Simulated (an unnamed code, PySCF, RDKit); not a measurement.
Pair of molecules: CH2O (SMILES C=O) (first 4 atoms) with CH2O (SMILES C=O); geometry from B3LYP-D3(BJ)/def2-TZVP, rigid monomers moved along the line of their centres of mass till C1···O6 is 2.41 Å.
(charge 0, multiplicity 1):
```
atom    x (Å)    y (Å)    z (Å)
----  -------  -------  -------
C      0.4344  -0.1544  -0.1398
O     -0.1445   0.8975  -0.2220
H     -0.1003  -1.1209  -0.1396
H      1.5356  -0.2159  -0.0809
C     -0.0804   0.6118   2.5951
O      0.4862  -0.3949   2.2607
H     -0.2445   0.8511   3.6614
H     -0.4586   1.3356   1.8516
```

Counterpoise-corrected where a basis set is named; no monomer relaxation. Rows marked so take none. RDKit's UFF carries no charges.

Frozen-core correlation. CBS(a, b) extrapolates the correlation energy as X⁻³ and adds the Hartree–Fock energy of set b. Rows in 3-21G carry no dispersion term and start afresh at each structure.

Run with the unnamed code with Gaussian orbitals; PySCF for 3-21G rows, the dispersion terms; RDKit for the force fields. Values without a source in brackets are computed.

```tsv
level	interaction energy (meV)
UFF	835.4
PBE-D3(BJ)/def2-TZVPPD	-199.7
B3LYP/3-21G (no counterpoise)	-325.6
B3LYP-D3(BJ)/def2-TZVPPD	-160.7
PBE0-D4/def2-TZVPPD	-170.9
wB97X-V/def2-TZVPPD	-143.3
wB97M-V/def2-TZVPPD	-153.5
SCS-MP2/aug-cc-pVTZ	…
MP2/CBS(aug-cc-pVDZ, aug-cc-pVTZ) + ΔCCSD(T)/aug-cc-pVDZ	…
```

Complete the blanks.


- SCS-MP2/aug-cc-pVTZ, interaction energy (meV): -60.9
- MP2/CBS(aug-cc-pVDZ, aug-cc-pVTZ) + ΔCCSD(T)/aug-cc-pVDZ, interaction energy (meV): -132.5
